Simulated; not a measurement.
Input (B3LYP-D3(BJ)/def2-TZVP) for the doublet CH4⁻. Methane does not bind an extra electron: here it is confined by the basis, which has no diffuse functions, so the energy and geometry belong to this basis and not to a real anion.

Input:
```yaml
crystal:
  periodic: [false, false, false]
  atoms:
    - {symbol: C, position_ang: [-0.03278673, 0.01251139, 0.02634662]}
    - {symbol: H, position_ang: [-0.70227089, -0.26833872, -0.75336872]}
    - {symbol: H, position_ang: [0.10579558, 1.06646803, 0.02054744]}
    - {symbol: H, position_ang: [-0.38587043, -0.35592967, 0.95216093]}
    - {symbol: H, position_ang: [0.99115420, -0.48981747, -0.18204938]}
basis:
  gaussian:
    orbitals: def2-TZVP
hamiltonian:
  xc: b3lyp
  dispersion: d3bj
total_charge: -1
magnetization: {spin_polarized: true, initial_magnetization: 1}
relax: {f_tol: 0.002, max_steps: 150}
```

End of the output:

```
these checks for a lower state are left out or cut short: starts, cluster_reference, orbital_swaps, neighbouring_geometries, increment
integrals: 0.01 GiB planned
356 factors; their error is unknown
mean field: 0.11 GiB planned
mean field -1100.08704602 eV, -40.4274532754 hartree, gradient 1.6e-5 eV, S^2 0.750592; 0 other end points of the search recorded, 0 dependent functions left out
the calculation of the forces begins
reference -1100.08723190 eV, -40.4274601064 hartree; 6, 5 occupied and 49, 50 virtual orbitals, 356 factors
relax step   3: F+E_penalty+E_count = -1100.13906506 eV  Δ(F+E_penalty+E_count) = -2.436e-2 eV  max|allowed force component| = 5.648e-3 eV/Å  Δτ_max = 0.0193 Å  (28 SCF iters, accepted)
these checks for a lower state are left out or cut short: starts, cluster_reference, orbital_swaps, neighbouring_geometries, increment
integrals: 0.01 GiB planned
356 factors; their error is unknown
mean field: 0.11 GiB planned
mean field evaluation 32: about -1100.0870 eV, gradient 1.8e-5 eV
mean field -1100.08704695 eV, -40.4274533097 hartree, gradient 4.2e-5 eV, S^2 0.750592; 0 other end points of the search recorded, 0 dependent functions left out
the calculation of the forces begins
reference -1100.08723285 eV, -40.4274601414 hartree; 6, 5 occupied and 49, 50 virtual orbitals, 356 factors
relax step   4: F+E_penalty+E_count = -1100.13906611 eV  Δ(F+E_penalty+E_count) = -1.053e-6 eV  max|allowed force component| = 6.195e-5 eV/Å  Δτ_max = 0.0002 Å  (18 SCF iters, accepted)
integrals: 0.01 GiB planned
356 factors; their error is unknown
mean field: 0.11 GiB planned
mean field -1100.08704695 eV, -40.4274533097 hartree, gradient 4.2e-5 eV, S^2 0.750592; 1 other end points of the search recorded, 0 dependent functions left out
the calculation of the forces begins
reference -1100.08723285 eV, -40.4274601414 hartree; 6, 5 occupied and 49, 50 virtual orbitals, 356 factors
Total energy: -1100.13925201 eV, -40.4293718103 hartree
Atom 0 at    -0.004796    -0.007022     0.012730 Å, force     0.000020    -0.000062     0.000016 eV/Å
Atom 1 at    -0.721405    -0.286918    -0.792404 Å, force    -0.000055     0.000001    -0.000006 eV/Å
Atom 2 at     0.115473     1.099857     0.034309 Å, force     0.000010     0.000045    -0.000001 eV/Å
Atom 3 at    -0.394980    -0.357238     0.995182 Å, force     0.000001     0.000004    -0.000032 eV/Å
Atom 4 at     0.981731    -0.483786    -0.186180 Å, force     0.000024     0.000012     0.000023 eV/Å
Dipole moment:     0.000003    -0.000013     0.000020 e Å
```
